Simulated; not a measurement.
Results of rVV10 (PAW) for rock-salt NaBr.

Input file:

Input:
```yaml
crystal:
  lattice:
    - [0.0, 2.9325905063, 2.9325905063]
    - [2.9325905063, 0.0, 2.9325905063]
    - [2.9325905063, 2.9325905063, 0.0]
  atoms:
    - { symbol: Na, position: [0.0, 0.0, 0.0] }
    - { symbol: Br, position: [0.5, 0.5, 0.5] }
basis:
  ecutwfc: 520
  ecutrho_ratio: 4
  xc_grid: 2
kpoints:
  mp_grid: { grid: [10, 10, 10] }
hamiltonian:
  xc: { exchange: rpw86, correlation: pbe }
  dispersion: rvv10
  pseudopotentials: { kind: paw }
scf:
  occupations: { method: fermi_dirac, width: 0.01 }
  convergence: { dr2_threshold: 0.0000000002 }
output:
  forces: true
  stress: true
  eigenvalues: true
```

Task: How many irreducible k-points, plane waves at Γ does the program set up, and what pressure does the run end with?

Result: 47 irreducible k-points, 1363 plane waves at Γ; P = 1.06 GPa, so the cell is compressed on average and its volume would grow at this level.

From the output:

```
Crystal: 2 atoms, lattice volume = 50.441 Å³
Basis set: ecut = 520 eV, 1363 PW (Γ), exchange–correlation on 64×64×64 points (8 copies of the dense FFT grid, shifted against one another)
Bands: 12, of which v1, the nominal top of the filled ones, is band 8 counted from 1 (7 counted from 0)
Symmetry: 48 space group operations
Space group: Fm-3m (ITA 225), of the structure as read, at distance tolerance 3.7e-5 Å
k-points: 47 of 1000
Functional: x = rpw86, c = pbe(β = 0.06672455060314922) + rvv10(b = 6.3, C = 0.0093)
SCF iter   1: F=—  HF=-4311.764279 eV  |F-HF|=—  |Δ(HF+E_count)|=         —  Δρ=2.44e-3  dr2=3.88e-3
SCF iter   2: F=—  HF=-4311.763347 eV  |F-HF|=—  |Δ(HF+E_count)|=   9.32e-4  Δρ=1.52e-3  dr2=1.56e-3
  ...
SCF iter   8: F=—  HF=-4311.763332 eV  |F-HF|=—  |Δ(HF+E_count)|=   5.61e-7  Δρ=4.92e-6  dr2=2.21e-8
SCF iter   9: F=-4311.763332 eV  HF=-4311.763332 eV  |F-HF|=1.08e-10  |Δ(HF+E_count)|=   8.70e-9  Δρ=4.48e-7  dr2=1.32e-10
SCF 1 converged in 9 iterations: F = -4311.763332 eV  dr2 = 1.32e-10
SCF converged after 9 iterations
Free energy (F): -4311.763332 eV
Internal energy: -4311.763332 eV  (E = F + TS)
E sigma→0 (E₀):  -4311.763332 eV
Fermi energy:    3.881879 eV
--- Forces (eV/Å), atoms counted from 1 ---
  atom   1  Na    -0.00000000     0.00000000     0.00000000
  atom   2  Br     0.00000000    -0.00000000    -0.00000000
--- Stress (GPa, compression-positive) ---
        1.057285      -0.000000       0.000000
        0.000000       1.057285       0.000000
       -0.000000       0.000000       1.057285
  P = ⅓ Tr σ = 1.0573 GPa (10.573 kbar)
```

The cell is one volume of an energy–volume scan, off the minimum.

The PAW data were made under PBE.
